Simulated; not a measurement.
Program: an electronic-structure code.

Input:

```yaml
crystal:
  periodic: [false, false, false]
  atoms:
    - { symbol: F, position_ang: [-0.544895, -2.322339, 0.58509] }
    - { symbol: B, position_ang: [0.272236, -1.301057, 0.646576] }
    - { symbol: Si, position_ang: [0.064644, 0.550017, -0.174207] }
    - { symbol: H, position_ang: [-1.177926, 0.803933, -0.958351] }
    - { symbol: H, position_ang: [1.247529, 0.752501, -1.052071] }
    - { symbol: H, position_ang: [0.138412, 1.516935, 0.952973] }
magnetization:
  spin_polarized: true
  initial_magnetization: 1
basis:
  gaussian: { orbitals: cc-pVDZ }
hamiltonian:
  xc: { name: BHLYP }
  dispersion: d4
md:
  timestep: 4.0
  n_steps: 25
  ensemble: nve
  temperature: 200.0
  initial_velocities: maxwell_boltzmann
  seed: 562214
  friction: 0.01
```

Command:

```bash
$ dft run input.yaml --threads 1 --pin off --max-ram 2048MiB --backend cpu --events-out ev --progress --plain --runs-dir out
```

Question: What happens when this is run?

Answer: The program refused the input.

```
Error: invalid value for `md.friction`: only applies to ensemble: nvt_langevin or npt_langevin — drop it or switch ensemble
```

Timing: the BHLYP-D4/cc-pVDZ dynamics run behind this (6 atoms in its input) lasted 0.02 s of wall time on one thread of Intel Xeon 6975P-C (Granite Rapids). The host was shared, so the time is rough. The program was a development build.
